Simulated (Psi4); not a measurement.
# UMN15/3-21G (sweep point 2) run of O2F (SMILES [O]OF)

What is the energy change on altering one bond length of O2F at UMN15/3-21G (sweep point 2)? 

Program for the calculation: Psi4 1.11.

## 1. The structure to begin with

O2F has 3 atoms, charge 0, and is taken as a doublet. As SMILES, `[O]OF`. The shape is that of a GFN2-xTB optimisation.

Bond lengths: O1–O2 1.194 Å. A long bond or contact: O2–F3 1.563 Å.

## 2. A single-point energy at UMN15/3-21G (sweep point 2)

The input, input.dat:

```
memory 1600 MB

molecule geom {
  0 2
  O      0.949760    -0.292600     0.491570
  O      0.124690     0.486900     0.122000
  F     -1.074440    -0.194290    -0.613560
  symmetry c1
}

set {
  basis                3-21G
  reference            uks
  puream               true
  scf_type             pk
  dft_radial_points    99
  dft_spherical_points 590
  maxiter              150
}

energy("mn15")
print_variables()
```

On the command line:

```console
$ psi4 input.dat output.dat -n 1
```

output.dat (excerpt; [...] marks lines left out):

```text
[...]
  Running in c1 symmetry.
[...]
  Nuclear repulsion =   69.253937683562086
[...]
  Multiplicity = 2
[...]
  Nalpha       = 13
  Nbeta        = 12
[...]
    Number of basis functions: 27
[...]
   @UKS iter   1:  -248.06818357054254   -3.47565e-01   1.95476e-02 ADIIS/DIIS
[...]
   @UKS iter  13:  -248.18181830067158   -3.71307e-09   4.82938e-07 DIIS
[...]
   @S^2 Observed:                7.920505122E-01
[...]
    Orbital Energies [Eh]
    ---------------------
    Alpha Occupied:
       1A    -24.074109     2A    -18.904658     3A    -18.817172
       4A     -1.424667     5A     -1.157431     6A     -0.859115
       7A     -0.648381     8A     -0.636482     9A     -0.606652
      10A     -0.428797    11A     -0.412661    12A     -0.385138
      13A     -0.349140
    Alpha Virtual:
      14A     -0.068341    15A      0.253513    16A      1.253235
      17A      1.293588    18A      1.329452    19A      1.399651
      20A      1.482892    21A      1.543812    22A      1.881404
      23A      1.901780    24A      1.962005    25A      2.268767
[...]
  @UKS Final Energy:  -248.18181830067158
   => Energetics <=
    Nuclear Repulsion Energy =             69.2539376835620857
    One-Electron Energy =                -481.5469256097090920
    Two-Electron Energy =                 179.4827653564522052
    DFT Exchange-Correlation Energy =     -15.3715957309767575
    Empirical Dispersion Energy =           0.0000000000000000
    VV10 Nonlocal Energy =                  0.0000000000000000
    Total Energy =                       -248.1818183006715799
[...]
 Multipole Moments:
 ------------------------------------------------------------------------------------
     Multipole            Electronic (a.u.)      Nuclear  (a.u.)        Total (a.u.)
 ------------------------------------------------------------------------------------
 L = 1.  Multiply by 2.5417464519 to convert [e a0] to [Debye]
 Dipole X            :         -0.7782863            1.1049693            0.3266830
 Dipole Y            :         -0.0482338            0.1743288            0.1260950
 Dipole Z            :         -0.0000000            0.0000000           -0.0000000
 Magnitude           :                                                    0.3501739
[...]
```

Wall time 7.2 s (1 thread of Intel Xeon Platinum 8488C (Sapphire Rapids), shared host); peak memory 0.47 GiB.

## 3. The distorted shape

The input, job.inp:

```
memory 1600 mb

molecule m {
  0 2
  O      1.362320    -0.682373     0.676366
  O      0.124690     0.486900     0.122000
  F     -1.074440    -0.194290    -0.613560
  units angstrom
  symmetry c1
}

set basis 3-21G
set reference uks
set puream true
set scf_type pk
set dft_radial_points 99
set dft_spherical_points 590
set maxiter 150

energy("mn15")
print_variables()
```

On the command line:

```console
$ psi4 -n 1 job.inp job.out
```

job.out (excerpt; [...] marks lines left out):

```text
[...]
  Running in c1 symmetry.
[...]
  Nuclear repulsion =   56.898057474478222
[...]
  Multiplicity = 2
[...]
  Nalpha       = 13
  Nbeta        = 12
[...]
    Number of basis functions: 27
[...]
   @UKS iter   1:  -247.85947186584482   -9.18176e-01   2.73357e-02 ADIIS/DIIS
[...]
   @UKS iter  21:  -248.12884714859101   -1.48314e-08   6.06457e-07 DIIS
[...]
   @S^2 Observed:                1.055072377E+00
[...]
    Orbital Energies [Eh]
    ---------------------
    Alpha Occupied:
       1A    -24.125405     2A    -18.836927     3A    -18.808240
       4A     -1.220550     5A     -1.057337     6A     -0.935026
       7A     -0.542072     8A     -0.501882     9A     -0.489767
      10A     -0.467300    11A     -0.430374    12A     -0.420481
      13A     -0.373986
    Alpha Virtual:
      14A     -0.125157    15A     -0.058008    16A      1.241439
      17A      1.308093    18A      1.387084    19A      1.426047
      20A      1.482898    21A      1.576434    22A      1.858462
      23A      1.864953    24A      1.903831    25A      2.122814
[...]
  @UKS Final Energy:  -248.12884714859101
   => Energetics <=
    Nuclear Repulsion Energy =             56.8980574744782217
    One-Electron Energy =                -457.8383570808479135
    Two-Electron Energy =                 168.0492737701004273
    DFT Exchange-Correlation Energy =     -15.2378213123217368
    Empirical Dispersion Energy =           0.0000000000000000
    VV10 Nonlocal Energy =                  0.0000000000000000
    Total Energy =                       -248.1288471485910065
[...]
 Multipole Moments:
 ------------------------------------------------------------------------------------
     Multipole            Electronic (a.u.)      Nuclear  (a.u.)        Total (a.u.)
 ------------------------------------------------------------------------------------
 L = 1.  Multiply by 2.5417464519 to convert [e a0] to [Debye]
 Dipole X            :         -1.0010197            1.2390953            0.2380756
 Dipole Y            :         -0.0857690            0.0577548           -0.0280142
 Dipole Z            :          0.0000000            0.0000000            0.0000000
 Magnitude           :                                                    0.2397181
[...]
```

It took 10 s on 1 thread of Intel Xeon Platinum 8488C (Sapphire Rapids), shared host; peak memory 0.46 GiB.

## 4. What came out

At UMN15/3-21G (sweep point 2):

```
                                                         quantity          value
                                        first shape: total energy  -248.18182 Eh
                                       first shape: dipole moment         0.89 D
                  first shape: HOMO energy (highest over α and β)       -9.50 eV
                   first shape: LUMO energy (lowest over α and β)       -2.78 eV
                                                first shape: ⟨S²⟩          0.792
                                    distorted shape: total energy  -248.12885 Eh
                                   distorted shape: dipole moment         0.61 D
              distorted shape: HOMO energy (highest over α and β)      -10.11 eV
               distorted shape: LUMO energy (lowest over α and β)       -3.41 eV
                                            distorted shape: ⟨S²⟩          1.055
energy change with the O1–O2 bond stretched from 1.194 to 1.791 Å       1.441 eV
```

What this shows: With the O1–O2 bond stretched from 1.194 to 1.791 Å the energy rises by 1.44 eV (139 kJ/mol). The first shape isn't relaxed at this level, so the change isn't measured from a minimum. ⟨S²⟩ (distorted shape) is 1.06 where a pure doublet has 0.75: the reference is spin-contaminated.
